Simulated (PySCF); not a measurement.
Isomers of C5H7N.

All values: PBE0/def2-SVPD (PySCF) at GFN2-xTB geometries, gas phase, one conformer each. Core orbitals are frozen in the response; Δα² is half the sum of the squared differences of the principal polarisabilities.

(1) Rank by mean static polarisability, lowest first.
A. `[CH:1]#[C:2]/[CH:3]=[CH:4]/[CH2:5][NH2:6]` with C3–C4–C5–N6 116°, C4–C5–N6–H 60° and -59°
B. `[H]/[N:6]=[C:4](/[CH2:3][C:2]#[CH:1])[CH3:5]` with C2–C3–C4–C5 -59°
C. `[CH2:1]=[CH:2][CH2:3][CH2:4][C:5]#[N:6]` with C1–C2–C3–C4 -117°, C2–C3–C4–C5 -63° (4-pentenenitrile)
D. `[CH:1]#[C:2]/[CH:3]=[N:4]\[CH2:5][CH3:6]` with C3–N4–C5–C6 123°

(2) Rank by dipole moment, lowest first.
A. `[CH2:1]=[CH:2][C:3](=[CH2:4])[N:5]=[CH2:6]` with C1–C2–C3–C4 -175°, C2–C3–N5–C6 133°
B. `[H]/[N:6]=[C:4](/[CH2:3][C:2]#[CH:1])[CH3:5]` with C2–C3–C4–C5 -59°
C. `[CH2:1]=[CH:2][CH2:3][CH2:4][C:5]#[N:6]` with C1–C2–C3–C4 -117°, C2–C3–C4–C5 -63°
D. `[CH:1]#[C:2]/[CH:3]=[N:4]\[CH2:5][CH3:6]` with C3–N4–C5–C6 123°
E. `[CH:1]#[C:2]/[CH:3]=[CH:4]/[CH2:5][NH2:6]` with C3–C4–C5–N6 116°, C4–C5–N6–H 60° and -59°

## Answers

(1) C (9.37 Å³), B (9.64 Å³), D (10.16 Å³), A (10.92 Å³).

(2) E (0.62 D), A (1.26 D), D (1.67 D), B (2.14 D), C (3.95 D).

All values together:

```
          SMILES  μ (D)  HOMO (eV)  LUMO (eV)  α (Å³)  Δα (Å³)
 [H]/N=C(\C)CC#C   2.14      -7.37      -0.16    9.64     4.00
        C=CCCC#N   3.95      -7.94      -0.14    9.37     4.12
C=C(C)[C@H]1C=N1   2.09      -6.81      -0.86    9.51     4.61
      C#C/C=C/CN   0.62      -6.82      -0.90   10.92     8.85
      C#C/C=N\CC   1.67      -7.47      -1.36   10.16     5.87
        Cn1cccc1   2.16      -6.06       0.74    9.50     4.48
     C=CC(=C)N=C   1.26      -6.61      -1.16   10.79     6.14
```

Conformers: `[H]/[N:6]=[C:4](/[CH2:3][C:2]#[CH:1])[CH3:5]` with C2–C3–C4–C5 -59°; `[CH2:1]=[CH:2][CH2:3][CH2:4][C:5]#[N:6]` with C1–C2–C3–C4 -117°, C2–C3–C4–C5 -63°; `[CH2:1]=[C:2]([CH3:3])[C@H:4]1[CH:5]=[N:6]1` with C1–C2–C4–C5 153°; `[CH:1]#[C:2]/[CH:3]=[CH:4]/[CH2:5][NH2:6]` with C3–C4–C5–N6 116°, C4–C5–N6–H 60° and -59°; `[CH:1]#[C:2]/[CH:3]=[N:4]\[CH2:5][CH3:6]` with C3–N4–C5–C6 123°; `[CH2:1]=[CH:2][C:3](=[CH2:4])[N:5]=[CH2:6]` with C1–C2–C3–C4 -175°, C2–C3–N5–C6 133°.

Time and hardware: 7 timed runs behind this (TDDFT PBE0/def2-SVPD; inputs of 13 atoms) took 13 to 44 s of wall time each (median 21 s), on one thread of various Arm Neoverse and Intel Xeon processors (where recorded). Some hosts were shared with other jobs, which can slow a run.
